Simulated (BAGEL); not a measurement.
# BH2 (boron dihydride): NEVPT2(5,6)/6-31G(d) (density fitting with cc-pvqz-jkfit, spherical functions)

What is the vertical ionisation energy of BH2 (boron dihydride) at NEVPT2(5,6)/6-31G* (density fitting with cc-pvqz-jkfit, spherical functions)? 

Program for the calculation: BAGEL 1.2.2.

6 further runs of the same task are left out: 6 set aside as unsound or not needed.

## 1. The structure to begin with

The species is BH2 (3 atoms), meant as a doublet with charge 0. SMILES: `[BH2]`. The coordinates come from a PBE0-D4/def2-TZVP relaxation.

Bond lengths: B1–H2 1.191 Å, B1–H3 1.191 Å. Angles: H2–B1–H3 129.4°.

## 2. A single-point energy at NEVPT2(5,6)/6-31G(d) (density fitting with cc-pvqz-jkfit, spherical functions)

Contents of input.json:

```json
{ "bagel" : [

{
  "title" : "molecule",
  "basis" : "6-31gs.json",
  "df_basis" : "cc-pvqz-jkfit",
  "angstrom" : true,
  "geometry" : [
    { "atom" : "B", "xyz" : [       0.265070,      -0.167660,       0.129730 ] },
    { "atom" : "H", "xyz" : [       0.292070,       1.014920,       0.270850 ] },
    { "atom" : "H", "xyz" : [      -0.557150,      -0.847260,      -0.400590 ] }
  ]
},

{ "title" : "hf", "charge" : 1 },

{ "title" : "casscf", "nstate" : 1, "nact" : 6, "nclosed" : 1, "nspin" : 1, "maxiter" : 200, "natocc" : true },

{ "title" : "nevpt2", "nstate" : 1, "nact" : 6, "nclosed" : 1, "nspin" : 1, "maxiter" : 200, "natocc" : true, "ncore" : 1 },

{ "title" : "print", "file" : "orbitals.molden", "orbitals" : true }

]}
```

The basis set 6-31G* is read from a file made from the Basis Set Exchange's data (not shown).

Started as:

```bash
$ BAGEL_NUM_THREADS=1 BAGEL input.json > input.out
```

The program printed:

```text
* using 1 threads per process

  ===============================================================
  ===============================================================

  *** Geometry ***

  { "atom" : "B", "xyz" : [      0.500910,     -0.316831,      0.245154 ] },
  { "atom" : "H", "xyz" : [      0.551932,      1.917921,      0.511832 ] },
  { "atom" : "H", "xyz" : [     -1.052861,     -1.601089,     -0.757005 ] },

  Number of auxiliary basis functions:      208

  Since a DF basis is specified, we compute 2- and 3-index integrals:
    o Being stored without compression. Storage requirement is 0.001 GB

  Number of basis functions:       18
  Number of electrons      :        7

    * METHOD: MOLECULE                             0.01

  *** RHF ***

  === Nuclear Repulsion ===
     4.6877732076

      * DIIS with orbital gradients will be used.

[... 6 lines left out ...]
    * SCF iteration converged.
[... 1 line left out ...]
    * Permanent dipole moment:
[... 22 lines left out ...]
    * Second-order optimization converged. *
[... 3 lines left out ...]
  === FCI iteration ===

      0  0       -25.74772360     1.35e-02      0.00
      1  0       -25.78121998     2.63e-03      0.00
      2  0       -25.78226421     4.62e-04      0.00
[... 9 lines of this table left out ...]
     12  0 *     -25.78229874     1.96e-11      0.00

     * ci vector, state   0, <S^2> = 0.7500
       22a...     0.9879662159
       2.a..2     0.0559572389
       .2a.2.     0.0524582869
       2a...2     0.0517444987
       .2a2..     0.0514740342

    * METHOD: CASSCF                               0.08

    * freezing 1 orbital

  === DF-NEVPT2 calculation ===

    * 3-index integral transformation done
    * assembly done

      NEVPT2 correlation energy:   -0.0282405046      0.00

          (+0)      0.0000000000
          (+0)'     0.0000000000
          (+1)      0.0000000000
          (+1)'     0.0000000000
          (+2)      0.0000000000
          (-1)      0.0000000000
          (-1)'    -0.0157195822
          (-2)     -0.0125209224

      NEVPT2 total energy:        -25.8105392460

    * METHOD: NEVPT2                               0.10

    * METHOD: PRINT                                0.00

  ===============================================================
```

Wall time 0.36 s (1 thread of AMD EPYC 9R45 (Zen 5), shared host).

## 3. The singlet cation, same level

Contents of calc.json:

```json
{ "bagel" : [

{
  "title" : "molecule",
  "basis" : "6-31gs.json",
  "df_basis" : "cc-pvqz-jkfit",
  "angstrom" : true,
  "geometry" : [
    { "atom" : "B", "xyz" : [    0.265070,   -0.167660,    0.129730 ] },
    { "atom" : "H", "xyz" : [    0.292070,    1.014920,    0.270850 ] },
    { "atom" : "H", "xyz" : [   -0.557150,   -0.847260,   -0.400590 ] }
  ]
},
{ "title" : "hf", "charge" : 1 },
{ "title" : "nevpt2", "nstate" : 1, "nact" : 6, "nclosed" : 1, "charge" : 1, "maxiter" : 200, "natocc" : true, "ncore" : 1 },
{ "title" : "print", "file" : "orbitals.molden", "orbitals" : true }

]}
```

The basis set 6-31G* is read from a file made from the Basis Set Exchange's data (not shown).

Started as:

```bash
$ BAGEL_NUM_THREADS=1 BAGEL calc.json > calc.out
```

The program printed:

```text
* using 1 threads per process

  ===============================================================
  ===============================================================

  *** Geometry ***

  { "atom" : "B", "xyz" : [      0.500910,     -0.316831,      0.245154 ] },
  { "atom" : "H", "xyz" : [      0.551932,      1.917921,      0.511832 ] },
  { "atom" : "H", "xyz" : [     -1.052861,     -1.601089,     -0.757005 ] },

  Number of auxiliary basis functions:      208

  Since a DF basis is specified, we compute 2- and 3-index integrals:
    o Being stored without compression. Storage requirement is 0.001 GB

  Number of basis functions:       18
  Number of electrons      :        7

    * METHOD: MOLECULE                             0.01

  *** RHF ***

  === Nuclear Repulsion ===
     4.6877732076

      * DIIS with orbital gradients will be used.

[... 6 lines left out ...]
    * SCF iteration converged.
[... 1 line left out ...]
    * Permanent dipole moment:
[... 23 lines left out ...]
    * Second-order optimization converged. *
[... 5 lines left out ...]
      0  0       -25.43474156     1.74e-02      0.00
      1  0       -25.47728483     4.59e-03      0.00
      2  0       -25.47989294     1.32e-03      0.00
[... 11 lines of this table left out ...]
     14  0 *     -25.48014526     2.43e-11      0.00

     * ci vector, state   0, <S^2> = -0.0000
       22....     0.9841007641
       2...2.    -0.0701359574
       .22...    -0.0663219487
       2.2...    -0.0583453517
       .2.2..    -0.0575230710
       abab..    -0.0553297370
       baba..    -0.0553297370
       2....2    -0.0544022307

  === DF-NEVPT2 calculation ===

    * 3-index integral transformation done
    * assembly done

      NEVPT2 correlation energy:   -0.0166353771      0.00

          (+0)      0.0000000000
          (+0)'     0.0000000000
          (+1)      0.0000000000
          (+1)'     0.0000000000
          (+2)      0.0000000000
          (-1)      0.0000000000
          (-1)'    -0.0097720223
          (-2)     -0.0068633547

      NEVPT2 total energy:        -25.4967806324

    * METHOD: NEVPT2                               0.17

    * METHOD: PRINT                                0.00

  ===============================================================
```

Run time: 0.36 s. Hardware: 1 thread of AMD EPYC 9R45 (Zen 5), shared host.

## 4. Outcome

Level: NEVPT2(5,6)/6-31G* (density fitting with cc-pvqz-jkfit, spherical functions), 1 core orbital frozen.

| quantity | value |
| --- | --- |
| doublet BH2: total energy | -25.81054 Eh |
| singlet cation: total energy | -25.49678 Eh |
| vertical ionisation energy (to the singlet cation) | 8.538 eV |

The vertical ionisation energy comes to 8.54 eV (197 kcal/mol). 
